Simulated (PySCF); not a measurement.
Ranking problems on computed properties.

Each SMILES stands for a single optimised conformer of the isolated species (atoms past krypton carry core potentials, spin–orbit coupling is left out). Electronic properties by PySCF.

Dipoles, sizes and rotational constants follow the conformer. The torsions of the flexible species, by atom-mapped SMILES:
- `[O:1]=[CH:2][c:3]1[cH:4][cH:5][c:6]([F:7])[cH:8][cH:9]1`: O1–C2–C3–C4 -1°
- `[GeH3:1][CH2:2][SiH2:3][c:4]1[cH:5][cH:6][n:7][cH:8][cH:9]1`: Ge1–C2–Si3–C4 54°, C2–Si3–C4–C5 87°
- `[PH2:1][Si:2]([PH2:3])([PH2:4])[PH2:5]`: H–P1–Si2–P3 -75°, H–P1–Si2–P3 -169°, H–P3–Si2–P1 -71°, H–P3–Si2–P1 -165°, H–P4–Si2–P1 -76°, H–P4–Si2–P1 -170°, H–P5–Si2–P1 49°, H–P5–Si2–P1 -45°
- `[O:1]=[CH:2][c:3]1[cH:4][cH:5][cH:6][cH:7][c:8]1[F:9]`: O1–C2–C3–C4 0°

The conformers of `CCCCP(CC(C)C)C(C)(C)C`, `O=CC1SCCS1` and `CC(C)CP(CC(C)C)CC(C)C` aren't listed.

(1) Rank by electronic spatial extent ⟨r²⟩ about the centre of nuclear charge, highest first (CAM-B3LYP/def2-SVPD at PBE0-D3(BJ)/def2-SVP geometries).
A. `CC(C)=S`
B. `c1nccc([SiH2][CH2][GeH3])c1`
C. `O=CC1=CC=C(F)C=C1`
D. `Clc1cccs1`

(2) Rank by HOMO–LUMO gap, highest first (CAM-B3LYP/def2-SVPD at PBE0-D3(BJ)/def2-SVP geometries).
A. `CCCCP(CC(C)C)C(C)(C)C`
B. `[F][Sn][F]`
C. `P[Si](P)(P)P`
D. `CC(=S)C`
E. `C[B@@H-]([PH3+])C#N`

(3) By how much do the two ends of that ranking differ?

(4) Rank by static isotropic polarisability, highest first (CAM-B3LYP/def2-SVPD at PBE0-D3(BJ)/def2-SVP geometries).
A. `O=CC1SCCS1`
B. `C[B@@H-]([PH3+])C#N`
C. `CC(C)=S`
D. `P[Si](P)(P)P`
E. `Clc1cccs1`

(5) Rank by vertical ionisation energy, lowest first (ΔSCF CAM-B3LYP/def2-SVPD at PBE0-D3(BJ)/def2-SVP geometries).
A. `[F][Sn][F]`
B. `CC(C)=S`
C. `P[Si](P)(P)P`
D. `O=CC1=CC=CC=C1F`
E. `C[B@@H-]([PH3+])C#N`

(6) By how much do the two ends of that ranking differ?

(7) Rank by lowest triplet excitation (Tamm–Dancoff), highest first (TDA CAM-B3LYP/def2-SVPD at PBE0-D3(BJ)/def2-SVP geometries).
A. `P[Si](P)(P)P`
B. `O=Cc1ccc(F)cc1`
C. `O=Cc1ccccc1F`
D. `[B@H-](C)([PH3+])C#N`
E. `CC(C)=S`
F. `CC(C)CP(CC(C)C)CC(C)C`
G. `c1cc([SiH2][CH2][GeH3])ccn1`
H. `[F][Sn][F]`

(8) Rank by HOMO energy, lowest first (CAM-B3LYP/def2-SVPD at PBE0-D3(BJ)/def2-SVP geometries).
A. `O=Cc1ccccc1F`
B. `CC(C)=S`
C. `P[Si](P)(P)P`
D. `[F][Sn][F]`

## Answers

(1) B (2432 bohr²), C (1266 bohr²), D (793 bohr²), A (411 bohr²).

(2) E (10.12 eV), A (8.68 eV), C (8.52 eV), B (8.24 eV), D (6.83 eV).

(3) By 3.29 eV, between `C[B@@H-]([PH3+])C#N` and `CC(C)=S`.

(4) D (140.6 au), A (86.6 au), E (76.3 au), B (70.9 au), C (60.4 au).

(5) B (8.59 eV), C (8.95 eV), D (9.71 eV), E (10.62 eV), A (11.59 eV).

(6) By 3.00 eV, between `[F][Sn][F]` and `CC(C)=S`.

(7) D (5.89 eV), F (5.37 eV), A (4.81 eV), G (4.11 eV), H (3.62 eV), B (3.42 eV), C (3.29 eV), E (2.12 eV).

(8) D (-10.28 eV), A (-8.97 eV), C (-8.31 eV), B (-7.68 eV).

Timing: 11 timed runs behind this (TDDFT CAM-B3LYP/def2-SVPD; inputs of 3 to 40 atoms) took 6 s to 14 min of wall time each (median 2.6 min), on one thread of various Arm Neoverse and Intel Xeon processors (where recorded). Some hosts were shared, so the times are rough.
